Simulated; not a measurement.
# Energy profile

The step: C₂H₂ClF₃ (FC(F)C(F)Cl) → C₂HClF₂ (FC(F)=CCl) + HF; bonds formed: F1–H8; bonds broken: F1–C2, C5–H8 (atoms numbered as in the saddle structure below).

```xyz
8
angstrom
F -1.4839 -0.9352 -0.4250
C 0.3443 -0.1933 -0.6025
H 0.7015 -1.2058 -0.7310
Cl 0.2400 0.7634 -1.9641
C 0.1665 0.3507 0.7021
F 0.8575 -0.2423 1.6869
F 0.1984 1.6760 0.8454
H -1.0246 -0.2137 0.4883
```

Electronic energies by CCSD(T) at an estimated basis limit (MP2 extrapolated from triple and quadruple zeta, plus CCSD(T) − MP2 in triple zeta), on PBE0-D4/def2-TZVP structures; C2H2ClF3, singlet; no counterpoise correction. Basis: def2-TZVPP and def2-QZVPP; cores frozen in the correlated methods. Extrapolation: Hartree–Fock as exp(−7.88 √X), correlation as X^−2.97.

(1) Give the profile in kcal/mol, counted from the start structure. (To be estimated.)

The T1 diagnostic stays at or below 0.021.

Answers

(1) Computed:
| point | kcal/mol |
| --- | --- |
| start structure | 0.00 |
| saddle | 81.95 |
| end structure | 18.25 |
| separated: HF (F1, H8; singlet) + C2HClF2 (linked as [F][C]([F])[CH][Cl]; C2, H3, Cl4, C5, F6, F7; singlet) | 19.59 |

For scale, one of the runs: CCSD(T)/def2-TZVPP, 225 basis functions (an equivalent command: `dft run in.yaml --threads 4`). Hardware: 4 CPU threads, shared host. Wall time 2.8 min; peak host memory 4.1 GiB.
